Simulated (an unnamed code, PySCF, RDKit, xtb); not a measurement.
# CH4NS: from the formula to a structure

Given the formula CH4NS (odd number of electrons) and nothing else, which arrangement of the atoms is the most stable in the gas at 298.15 K, and what are its properties?

The funnel: GFN2-xTB relaxations, single points with a density functional, relaxations at PBE0-D3(BJ)/def2-SVP, harmonic vibrations, and a last energy at a higher level. All values are calculated.

3 further runs of the same task are left out: 3 set aside as unsound or not needed.

## (1) Possible bonding patterns

All bonding patterns within simple valence rules are listed by program: one Lewis structure each, at most two rings and one unusual centre or charged pair. O–O, O–halogen and N–halogen bonds and N–N–N chains are not drawn. That gives 20 candidates.

c092 C[N]S; c114 [CH2][NH2+][S-]; c149 [CH2][SH]=N; c188 [NH]CS; c330 CS[NH]; c338 [CH-]=[NH+][SH2]; c425 [CH-]1[NH2+][SH]1; c435 CN[S]; c439 C=N[SH2]; c568 N=C[SH2]; c622 [CH2]SN; c701 [NH2+]=[C-][SH2]; c710 N[CH]S; c731 C[SH]=[N]; c778 NC[S]; c782 [CH]=[SH]N; c796 C1N[SH]1; c873 [CH2]NS; c890 [NH3+][C-]=[SH]; c909 [NH3+][CH-][S].

Candidates are built by distance geometry, with a force field where one applies, in up to four conformers (letters a to d). 14 starts with atoms placed at random are added, to find patterns that the rules miss.

## (2) First filter: tight binding

All 34 starts are relaxed the same way. One of them, c338a (enumerated, embedded by distance geometry and MMFF94), in full:

start.xyz

```xyz
7
c338a
C     -0.735040     0.860702    -0.803334
N      0.528107     0.454849    -1.432366
S      0.664200    -1.219399    -1.925020
H     -1.659467     1.266893    -0.424014
H      1.262013     1.127825    -1.648239
H      1.973457    -1.444374    -1.626821
H      0.052131    -1.834197    -0.914412
```

Run with:

```sh
xtb start.xyz --gfn 2 --opt --uhf 1
```

Standard output (excerpt; [...] marks lines left out):

```text
* xtb version 6.7.1
[...]
          :  # basis functions                  22          :
[...]
          :  # electrons                        19          :
[...]
          :  Hamiltonian                  GFN2-xTB          :
[...]
          :  net charge                          0          :
          :  unpaired electrons                  1          :
[...]
   *** convergence criteria satisfied after 15 iterations ***
[...]
   *** GEOMETRY OPTIMIZATION CONVERGED AFTER 53 ITERATIONS ***
[...]
   *** convergence criteria satisfied after 3 iterations ***
[...]
         ::                     SUMMARY                     ::
         :::::::::::::::::::::::::::::::::::::::::::::::::::::
         :: total energy             -10.207820687413 Eh    ::
         :: gradient norm              0.000548454965 Eh/a0 ::
         :: HOMO-LUMO gap              2.160791051721 eV    ::
         ::.................................................::
         :: SCC energy               -10.325459150489 Eh    ::
         :: -> isotropic ES            0.011395055184 Eh    ::
         :: -> anisotropic ES         -0.000783216729 Eh    ::
         :: -> anisotropic XC          0.013265354639 Eh    ::
         :: -> dispersion             -0.002318488920 Eh    ::
         :: repulsion energy           0.117638463077 Eh    ::
         :: add. restraining           0.000000000000 Eh    ::
         :: total charge               0.000000000000 e     ::
         :::::::::::::::::::::::::::::::::::::::::::::::::::::
[...]
        10        1.0000           -0.3315406              -9.0217 (HOMO)
        11                         -0.2521330              -6.8609 (LUMO)
[...]
     #   Z          covCN         q      C6AA      α(0)
     1   6 C        1.836    -0.007    31.356     9.046
     2   7 N        1.770    -0.200    26.125     7.568
     3  16 S        1.845    -0.396   158.531    21.192
     4   1 H        0.926     0.064     2.150     2.293
     5   1 H        0.859     0.172     1.261     1.759
     6   1 H        0.923     0.166     1.288     1.775
     7   1 H        0.922     0.201     1.095     1.636
[...]
     #   Z sym  total        # sym  WBO       # sym  WBO       # sym  WBO
 ---------------------------------------------------------------------------
     1   6 C    3.370 --     2 N    2.340     4 H    0.955
     2   7 N    3.328 --     1 C    2.340     5 H    0.896
     3  16 S    1.922 --     6 H    0.970     7 H    0.912
     4   1 H    0.991 --     1 C    0.955
     5   1 H    0.963 --     2 N    0.896
     6   1 H    0.972 --     3 S    0.970
     7   1 H    0.960 --     3 S    0.912
 ---------------------------------------------------------------------------
[...]
molecular dipole:
                 x           y           z       tot (Debye)
 q only:        0.195       1.063       0.147
   full:        0.209       1.643       0.139       4.226
molecular quadrupole (traceless):
[...]
          | TOTAL ENERGY              -10.207820687413 Eh   |
          | GRADIENT NORM               0.000548454965 Eh/α |
          | HOMO-LUMO GAP               2.160791051721 eV   |
           -------------------------------------------------
[...]
```

## (3) The minima found

34 of the 34 relaxations converged; 6 ended on a minimum already found. 28 distinct structures remain, the lowest 22 here:

| label | start | SMILES after | spin | energy (kcal/mol) | note |
| --- | --- | --- | --- | --- | --- |
| c435a | drawn | CN[S] | doublet | 0.0 |  |
| c637 | random and drawn | NC[S] | doublet | 7.5 |  |
| c092a | drawn | C[N]S | doublet | 15.4 |  |
| c330a | drawn | CS[NH] | doublet | 19.6 |  |
| c425a | drawn and random | N[CH]S | doublet | 23.8 | bonds changed |
| c710a | drawn | N[CH]S | doublet | 24.0 |  |
| c796a | drawn | [CH2]NS | doublet | 29.6 | bonds changed |
| c022 | random | [CH2][NH].[SH] ‡ | doublet | 34.6 | fell apart |
| c188a | drawn | [NH]CS | doublet | 34.7 |  |
| c067 | random | [CH2][NH].[SH] ‡ | doublet | 34.7 | fell apart |
| c622a | drawn | [CH2]SN | doublet | 35.6 |  |
| c909a | drawn | [NH3+][CH-][S] | doublet | 47.9 |  |
| c114a | drawn and random | [CH2][NH2].[S] ‡ | doublet | 51.0 | fell apart |
| c439a | drawn | [CH2][N].[SH2] ‡ | doublet | 52.2 | fell apart |
| c338a | drawn | [CH][NH].[SH2] ‡ | doublet | 59.3 | fell apart |
| c568a | drawn | [CH][NH].[SH2] ‡ | doublet | 59.9 | fell apart |
| c565 | random | [CH][NH].[SH2] ‡ | doublet | 59.9 | fell apart |
| c714 | random | [CH][NH].[SH2] ‡ | doublet | 60.7 | fell apart |
| c731a | drawn | C[SH]=[N] | doublet | 70.5 |  |
| c149a | drawn | [CH2][SH]=N | doublet | 75.1 |  |
| c340 | random | [CH2][SH]=N | doublet | 75.5 |  |
| c701a | drawn | N[C]S.[H] | doublet | 85.0 | fell apart |

‡ marks the bonded skeleton alone, with all bonds drawn single: no Lewis structure was assigned that passes a check against the bond lengths.

GFN2-xTB has no spin polarisation, so it can't rank spin states and is rough for open shells.

## (4) Single points on the low minima

A choice of the minima (the low ones first, few conformers of a pattern, up to a cap) and the lowest that fell apart get a single point at r2SCAN-D4/def2-SVP on the tight-binding geometry, and one at HF/STO-3G for comparison. The first, c435a:

input.yaml

```yaml
crystal:
  periodic: [false, false, false]
  atoms:
    - {symbol: C, position_ang: [0.219752, 0.418141, -1.605762]}
    - {symbol: N, position_ang: [0.242829, -0.718292, -0.733575]}
    - {symbol: S, position_ang: [1.513121, -1.731591, -0.573151]}
    - {symbol: H, position_ang: [-0.068916, 1.317931, -1.055584]}
    - {symbol: H, position_ang: [-0.489436, 0.270159, -2.426325]}
    - {symbol: H, position_ang: [1.216740, 0.554944, -2.019914]}
    - {symbol: H, position_ang: [-0.619652, -0.948876, -0.259806]}
basis:
  gaussian:
    orbitals: def2-SVP
magnetization:
  spin_polarized: true
  initial_magnetization: 1
hamiltonian:
  xc: {name: r2SCAN}
  dispersion: d4
scf:
  lower_state_search: "off"
```

Run with:

```sh
dft run input.yaml --threads 1 --pin off --max-ram 2610MiB --events-out events.jsonl --progress --plain --runs-dir runs
```

Standard output (excerpt; [...] marks lines left out):

```text
Warning: RAYON_NUM_THREADS=1 ignored (pool sized by the plan → 1); use --threads N
Functional definition: r2SCAN
  name "r2SCAN"
[...]
767 factors; their error is unknown
[...]
mean field -13418.87461165 eV, -493.1345463382 hartree, gradient 1.8e-6 eV, S^2 0.753765; 0 other end points of the search recorded, 0 dependent functions left out
reference -13418.87461974 eV, -493.1345466356 hartree; 17, 16 occupied and 49, 50 virtual orbitals, 767 factors
Total energy: -13418.89887384 eV, -493.1354379574 hartree
Checks for a lower state left out: stability, starts, cluster_reference, orbital_swaps, neighbouring_geometries, increment
```

Wall time 4.5 s (1 thread of Intel Xeon at 2.50GHz (Skylake/Cascade Lake), shared host).

Relative energies in kcal/mol, each column from its lowest structure that stays in one piece:

| label | SMILES | spin | GFN2-xTB | HF/STO-3G | r2SCAN-D4/def2-SVP |
| --- | --- | --- | --- | --- | --- |
| c435a | CN[S] | doublet | 0.0 | 0.0 | 0.0 |
| c637 | NC[S] | doublet | 7.5 | 1.7 | 6.3 |
| c710a | N[CH]S | doublet | 24.0 | 23.0 | 11.7 |
| c425a | N[CH]S | doublet | 23.8 | 23.1 | 12.3 |
| c330a | CS[NH] | doublet | 19.6 | 17.3 | 16.8 |
| c092a | C[N]S | doublet | 15.4 | 18.4 | 19.5 |
| c022 | [CH2][NH].[SH] ‡ | doublet | 34.6 | 47.7 | 30.8 |
| c796a | [CH2]NS | doublet | 29.6 | 45.8 | 31.1 |

‡ marks the bonded skeleton alone, with all bonds drawn single: no Lewis structure was assigned that passes a check against the bond lengths.

## (5) Refinement at PBE0-D3(BJ)/def2-SVP

6 candidates are relaxed at PBE0-D3(BJ)/def2-SVP (chosen among the lowest in one piece). The first, c435a:

input.yaml: that of step 4 with these lines changed.

```diff
@@ -4,3 +4,3 @@
     - {symbol: C, position_ang: [0.219752, 0.418141, -1.605762]}
-    - {symbol: N, position_ang: [0.242829, -0.718292, -0.733575]}
+    - {symbol: "N", position_ang: [0.242829, -0.718292, -0.733575]}
     - {symbol: S, position_ang: [1.513121, -1.731591, -0.573151]}
@@ -17,5 +17,5 @@
 hamiltonian:
-  xc: {name: r2SCAN}
-  dispersion: d4
-scf:
-  lower_state_search: "off"
+  xc: {name: PBE0}
+  dispersion: d3bj
+relax:
+  f_tol: 0.003
```

Run with:

```sh
dft run input.yaml --threads 1 --pin off --max-ram 2610MiB --events-out events.jsonl --progress --plain --runs-dir runs
```

Standard output (excerpt; [...] marks lines left out):

```text
Warning: RAYON_NUM_THREADS=1 ignored (pool sized by the plan → 1); use --threads N
[...]
Functional definition: PBE0
  name "PBE0"
[...]
719 factors; integrals over basis functions are off by at most 2.4e-4 eV
[...]
mean field -13414.36933237 eV, -492.9689803786 hartree, gradient 4.4e-5 eV, S^2 0.753376; 0 other end points of the search recorded, 0 dependent functions left out
[...]
reference -13414.36935131 eV, -492.9689810743 hartree; 17, 16 occupied and 49, 50 virtual orbitals, 719 factors
relax step   1: F+E_penalty+E_count = -13414.46674988 eV  Δ(F+E_penalty+E_count) = +0.000e0 eV  max|allowed force component| = 3.305e-1 eV/Å  Δτ_max = 0.0000 Å  (30 SCF iters, accepted)
[...]
relax step   3: F+E_penalty+E_count = -13414.47755908 eV  Δ(F+E_penalty+E_count) = -8.412e-4 eV  max|allowed force component| = 1.975e-2 eV/Å  Δτ_max = 0.0068 Å  (30 SCF iters, accepted)
[...]
mean field -13414.38067395 eV, -492.9693971739 hartree, gradient 2.4e-5 eV, S^2 0.753388; 1 other end points of the search recorded, 0 dependent functions left out
[...]
reference -13414.38069299 eV, -492.9693978735 hartree; 17, 16 occupied and 49, 50 virtual orbitals, 719 factors
Total energy: -13414.47769792 eV, -492.9729627391 hartree
Atom 0 at     0.216480     0.418128    -1.607242 Å, force    -0.000429    -0.000168     0.000277 eV/Å
Atom 1 at     0.253366    -0.719042    -0.724205 Å, force     0.000000     0.000104    -0.000128 eV/Å
Atom 2 at     1.490535    -1.790929    -0.617414 Å, force     0.000296    -0.000126    -0.000094 eV/Å
Atom 3 at    -0.127037     1.319577    -1.072978 Å, force     0.000064     0.000178    -0.000066 eV/Å
Atom 4 at    -0.455601     0.249261    -2.467897 Å, force     0.000063    -0.000015    -0.000111 eV/Å
Atom 5 at     1.230327     0.595629    -1.988851 Å, force     0.000091    -0.000134     0.000135 eV/Å
Atom 6 at    -0.593631    -0.910207    -0.195531 Å, force    -0.000085     0.000162    -0.000012 eV/Å
Dipole moment:    -0.434133     0.369556    -0.069959 e Å
```

It took 64 s on 1 thread of Intel Xeon at 2.50GHz (Skylake/Cascade Lake), shared host.

Energy change by step (eV): 0.0000, -0.0100, -0.0108, -0.0108, -0.0108, -0.0108, -0.0109, -0.0109, -0.0109, -0.0109, -0.0109.

After the run. Bond lengths: C1–N2 1.440 Å, N2–S3 1.640 Å, C1–H4 1.103 Å, C1–H5 1.105 Å, C1–H6 1.098 Å, N2–H7 1.017 Å. Angles: C1–N2–S3 125.1°, C1–N2–H7 116.5°, S3–N2–H7 118.1°, N2–C1–H4 110.9°, N2–C1–H5 111.9°, N2–C1–H6 108.5°, H4–C1–H5 108.2°, H4–C1–H6 108.9°, H5–C1–H6 108.4°.

## (6) Ranking at PBE0-D3(BJ)/def2-SVP

| label | spin | r2SCAN-D4/def2-SVP (kcal/mol) | PBE0-D3(BJ)/def2-SVP, relaxed (kcal/mol) | time | note |
| --- | --- | --- | --- | --- | --- |
| c435a | doublet | 0.0 | 0.0 | 64 s |  |
| c637 | doublet | 6.3 | 5.3 | 60 s |  |
| c710a | doublet | 11.7 | 10.1 | 85 s |  |
| c425a | doublet | 12.3 | 10.1 | 77 s | same minimum as c710a |
| c330a | doublet | 16.8 | 17.8 | 44 s |  |
| c092a | doublet | 19.5 | 20.6 | 2.1 min |  |

c435a: Bond lengths: C1–N2 1.440 Å, N2–S3 1.640 Å, C1–H4 1.103 Å, C1–H5 1.105 Å, C1–H6 1.098 Å, N2–H7 1.017 Å. Angles: C1–N2–S3 125.1°, C1–N2–H7 116.5°, S3–N2–H7 118.1°, N2–C1–H4 110.9°, N2–C1–H5 111.9°, N2–C1–H6 108.5°, H4–C1–H5 108.2°, H4–C1–H6 108.9°, H5–C1–H6 108.4°.

c637: Bond lengths: C1–N2 1.428 Å, C1–S3 1.821 Å, C1–H4 1.105 Å, N2–H5 1.018 Å, C1–H6 1.105 Å, N2–H7 1.018 Å. Angles: N2–C1–S3 119.6°, C1–N2–H5 110.9°, C1–N2–H7 110.9°, N2–C1–H4 110.3°, N2–C1–H6 110.3°, S3–C1–H4 105.3°, S3–C1–H6 105.3°, H5–N2–H7 106.6°, H4–C1–H6 105.1°.

c710a: Bond lengths: C1–N2 1.380 Å, C1–S3 1.736 Å, N2–H4 1.015 Å, N2–H5 1.015 Å, C1–H6 1.093 Å, S3–H7 1.369 Å. Angles: N2–C1–S3 119.7°, C1–N2–H4 115.2°, C1–N2–H5 116.1°, N2–C1–H6 116.8°, S3–C1–H6 120.5°, C1–S3–H7 100.9°, H4–N2–H5 113.1°.

c425a: Bond lengths: C1–N2 1.380 Å, C1–S3 1.736 Å, C1–H4 1.093 Å, N2–H5 1.015 Å, N2–H6 1.015 Å, S3–H7 1.369 Å. Angles: N2–C1–S3 119.7°, C1–N2–H5 116.1°, C1–N2–H6 115.1°, N2–C1–H4 116.8°, S3–C1–H4 120.4°, C1–S3–H7 100.9°, H5–N2–H6 113.1°.

## (7) Vibrations and thermal terms

The lowest few in one piece go on as finalists (c330a, c092a drop out). Harmonic vibrations at PBE0-D3(BJ)/def2-SVP test each finalist and give the zero-point energy and the thermal terms. The first, c435a:

input.yaml

```yaml
crystal:
  periodic: [false, false, false]
  atoms:
    - {symbol: C, position_ang: [0.216480, 0.418128, -1.607242]}
    - {symbol: N, position_ang: [0.253366, -0.719042, -0.724205]}
    - {symbol: S, position_ang: [1.490535, -1.790929, -0.617414]}
    - {symbol: H, position_ang: [-0.127037, 1.319577, -1.072978]}
    - {symbol: H, position_ang: [-0.455601, 0.249261, -2.467897]}
    - {symbol: H, position_ang: [1.230327, 0.595629, -1.988851]}
    - {symbol: H, position_ang: [-0.593631, -0.910207, -0.195531]}
basis:
  gaussian:
    orbitals: def2-SVP
magnetization:
  spin_polarized: true
  initial_magnetization: 1
hamiltonian:
  xc: {name: PBE0}
  dispersion: d3bj
scf:
  lower_state_search: off
phonons: {}
```

Run with:

```sh
dft run input.yaml --threads 1 --pin off --max-ram 2610MiB --events-out events.jsonl --progress --plain --runs-dir runs
```

Standard output (excerpt; [...] marks lines left out):

```text
Warning: RAYON_NUM_THREADS=1 ignored (pool sized by the plan → 1); use --threads N
[... 2 set-up lines as earlier in the session ...]
[...]
720 factors; integrals over basis functions are off by at most 2.6e-4 eV
[...]
mean field -13414.38067205 eV, -492.9693971039 hartree, gradient 5.9e-6 eV, S^2 0.753388; 0 other end points of the search recorded, 0 dependent functions left out
[...]
reference -13414.38069109 eV, -492.9693978039 hartree; 17, 16 occupied and 49, 50 virtual orbitals, 720 factors
[...]
720 factors; integrals over basis functions are off by at most 2.6e-4 eV
mean field -13414.38048208 eV, -492.9693901228 hartree, gradient 1.2e-6 eV, S^2 0.753389; 0 other end points of the search recorded, 0 dependent functions left out
[...]
reference -13414.38050112 eV, -492.9693908224 hartree; 17, 16 occupied and 49, 50 virtual orbitals, 720 factors
[...]
720 factors; integrals over basis functions are off by at most 2.7e-4 eV
[...]
Total energy: -13414.47769603 eV, -492.9729626696 hartree
Atom 0 at     0.216480     0.418128    -1.607242 Å, force    -0.000422    -0.000143     0.000260 eV/Å
Atom 1 at     0.253366    -0.719042    -0.724205 Å, force    -0.000011     0.000049    -0.000105 eV/Å
Atom 2 at     1.490535    -1.790929    -0.617414 Å, force     0.000281    -0.000099    -0.000102 eV/Å
Atom 3 at    -0.127037     1.319577    -1.072978 Å, force     0.000066     0.000180    -0.000066 eV/Å
Atom 4 at    -0.455601     0.249261    -2.467897 Å, force     0.000061    -0.000018    -0.000111 eV/Å
Atom 5 at     1.230327     0.595629    -1.988851 Å, force     0.000093    -0.000139     0.000140 eV/Å
Atom 6 at    -0.593631    -0.910207    -0.195531 Å, force    -0.000067     0.000171    -0.000017 eV/Å
Dipole moment:    -0.434133     0.369556    -0.069958 e Å
Vibrations: 47.72 391.81 443.80 846.76 1106.88 1128.67 1181.84 1411.89 1426.92 1453.67 1479.03 3028.65 3110.67 3183.48 3595.70 cm⁻¹, zero-point energy 1.477736 eV
Checks for a lower state left out: stability, starts, cluster_reference, orbital_swaps, neighbouring_geometries, increment
```

It took 2.1 min on 1 thread of Intel Xeon at 2.50GHz (Skylake/Cascade Lake), shared host.

## (8) Zero-point energy and free-energy terms

At 298.15 K and 1 atm, ideal gas, rigid rotor and harmonic oscillator:

| label | SMILES | spin | point group | lowest mode (cm⁻¹) | zero-point (kcal/mol) | G − E (kcal/mol) |
| --- | --- | --- | --- | --- | --- | --- |
| c435a | CN[S] | doublet | C1 | 48 | 34.1 | 16.3 |
| c637 | NC[S] | doublet | Cs | 271 | 34.4 | 17.6 |
| c710a | N[CH]S | doublet | C1 | 197 | 31.6 | 14.2 |

Chiral structures get −RT ln 2 for their mirror image.

## (9) Energies at the top level

Each finalist gets a single point at CCSD(T)/def2-SVP + MP2/def2-TZVPP - MP2/def2-SVP.

c435a, CCSD(T)/def2-SVP:

input.yaml

```yaml
crystal:
  periodic: [false, false, false]
  atoms:
    - symbol: C
      position_ang: [0.216480, 0.418128, -1.607242]
    - symbol: N
      position_ang: [0.253366, -0.719042, -0.724205]
    - symbol: S
      position_ang: [1.490535, -1.790929, -0.617414]
    - symbol: H
      position_ang: [-0.127037, 1.319577, -1.072978]
    - symbol: H
      position_ang: [-0.455601, 0.249261, -2.467897]
    - symbol: H
      position_ang: [1.230327, 0.595629, -1.988851]
    - symbol: H
      position_ang: [-0.593631, -0.910207, -0.195531]
basis:
  gaussian:
    orbitals: def2-SVP
magnetization:
  spin_polarized: true
  initial_magnetization: 1
scf:
  omitted_lower_state_checks: [cluster_reference]
correlation:
  method: ccsd_t
  frozen_orbitals: {"N": 1, H: 0, S: 5, C: 1}
```

Run with:

```sh
dft run input.yaml --threads 1 --pin off --max-ram 2610MiB --events-out events.jsonl --progress --plain --runs-dir runs
```

Standard output (excerpt; [...] marks lines left out):

```text
Warning: RAYON_NUM_THREADS=1 ignored (pool sized by the plan → 1); use --threads N
Functional definition: HF
  name "HF"
[...]
655 factors; integrals over basis functions are off by at most 1.5e-3 eV
[...]
mean field -13386.53599227 eV, -491.9461239960 hartree, gradient 3.9e-6 eV, S^2 0.763431; 3 other end points of the search recorded, 0 dependent functions left out
7 core orbitals not correlated: weight in the atoms' cores, before any rotation towards them, 1.000 or more for the frozen orbitals, at most 0.000 for the correlated occupied ones
reference -13386.53599227 eV, -491.9461239960 hartree; 10, 9 occupied and 49, 50 virtual orbitals, 655 factors
second order -11.57901297 eV of doubles, -0.00000000 eV of singles
cycle   1  -12.19806553 eV  change   -6.2e-1 eV  update   8.0e-2
[...]
cycle  10  -12.62222463 eV  change   -2.4e-6 eV  update   1.1e-5
perturbative correction -0.35928710 eV, -0.0132035576 hartree
Total energy: -13399.51750401 eV, -492.4231857532 hartree
Checks for a lower state left out: cluster_reference
```

Wall time 9.3 s (1 thread of Intel Xeon at 2.50GHz (Skylake/Cascade Lake), shared host).

## (10) c435a at MP2/def2-TZVPP

input.yaml

```yaml
basis:
  gaussian:
    orbitals: def2-TZVPP
crystal:
  periodic: [false, false, false]
  atoms:
    - {symbol: C, position_ang: [0.216480, 0.418128, -1.607242]}
    - {symbol: N, position_ang: [0.253366, -0.719042, -0.724205]}
    - {symbol: S, position_ang: [1.490535, -1.790929, -0.617414]}
    - {symbol: H, position_ang: [-0.127037, 1.319577, -1.072978]}
    - {symbol: H, position_ang: [-0.455601, 0.249261, -2.467897]}
    - {symbol: H, position_ang: [1.230327, 0.595629, -1.988851]}
    - {symbol: H, position_ang: [-0.593631, -0.910207, -0.195531]}
magnetization:
  spin_polarized: true
  initial_magnetization: 1
correlation:
  method: mp2
  frozen_orbitals: {"N": 1, H: 0, S: 5, C: 1}
```

Run with:

```sh
dft run input.yaml --threads 1 --pin off --max-ram 2610MiB --events-out events.jsonl --progress --plain --runs-dir runs
```

Standard output:

```text
Warning: RAYON_NUM_THREADS=1 ignored (pool sized by the plan → 1); use --threads N
[... 2 set-up lines as earlier in the session ...]
  exchange = exact_x
  correlation = 0
926 factors; integrals over basis functions are off by at most 9.8e-4 eV
mean field evaluation 1: about -13391.6585 eV, gradient 1.6e1 eV
mean field evaluation 2: about -13391.6641 eV, gradient 1.6e1 eV
mean field evaluation 4: about -13393.2554 eV, gradient 2.9e0 eV
mean field evaluation 8: about -13393.3251 eV, gradient 3.2e-1 eV
mean field evaluation 16: about -13392.0546 eV, gradient 1.4e0 eV
mean field -13393.33099808 eV, -492.1958358535 hartree, gradient 4.7e-6 eV, S^2 0.772902; 1 other end points of the search recorded, 0 dependent functions left out
7 core orbitals not correlated: weight in the atoms' cores, before any rotation towards them, 1.000 or more for the frozen orbitals, at most 0.000 for the correlated occupied ones
reference -13393.33099808 eV, -492.1958358535 hartree; 10, 9 occupied and 143, 144 virtual orbitals, 926 factors
second order -14.72274773 eV of doubles, -0.00000000 eV of singles
Total energy: -13408.05374580 eV, -492.7368868530 hartree
```

It took 12 s on 1 thread of Intel Xeon at 2.50GHz (Skylake/Cascade Lake), shared host.

(Part 1 of 2 ends here.)
